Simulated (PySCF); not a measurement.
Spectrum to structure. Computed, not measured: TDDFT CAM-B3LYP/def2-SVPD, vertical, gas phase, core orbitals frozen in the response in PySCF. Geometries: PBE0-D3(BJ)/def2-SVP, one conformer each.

```tsv
state	E (eV)	f
S1	4.93	0.0000
S2	6.05	0.268
S3	6.26	0.0067
S4	6.85	0.0095
S5	6.88	0.0098
S6	7.36	0.0037
S7	7.50	0.0002
S8	7.62	0.010
S9	7.87	0.0001
S10	8.13	0.143
```

Triplets computed (Tamm–Dancoff): 3.94, 4.60, 5.63, 5.77 eV.

Task: Which structure fits? All have the formula C3H3NS.
A. `N#CC(C)=S`
B. `C=CSC#N`
C. `N#CCC=S`
D. `N#C[C@@H]1CS1`

Result: B. Its S1, at 4.93 eV, is the highest among the candidates; the nearest of the others has S1 at 4.57 eV. S1 is HOMO→LUMO (91%). Löwdin shares by element: HOMO sulfur 39%, carbon 36% or more, nitrogen 12%; LUMO sulfur 38%, carbon 32% or more, nitrogen 20%. At the same level the other candidates give, for their lowest levels:
- `N#CCC=S`: 2.39 eV (f 0.000); 6.05 eV (f 0.219); 6.44 eV (f 0.020); 6.48 eV (f 0.048); 6.78 eV (f 0.012); T1 1.88 eV; HOMO -8.62, LUMO -1.84 eV
- `CC(=S)C#N`: 2.10 eV (f 0.000); 5.14 eV (f 0.229); 5.17 eV (f 0.001); 6.44 eV (f 0.008); 6.69 eV (f 0.002); T1 1.61 eV; HOMO -8.80, LUMO -2.50 eV
- `N#C[C@@H]1CS1`: 4.57 eV (f 0.001); 6.23 eV (f 0.015); 6.58 eV (f 0.025); 6.92 eV (f 0.027); 7.23 eV (f 0.071); T1 4.08 eV; HOMO -8.85, LUMO -0.13 eV

The values belong to the conformer `[CH2:1]=[CH:2][S:3][C:4]#[N:5]`: C1–C2–S3–C4 -176°.

Time and hardware: 4 timed runs behind this (TDDFT CAM-B3LYP/def2-SVPD; inputs of 8 atoms) needed 19 to 31 s of wall time each, on one thread (processor not recorded).
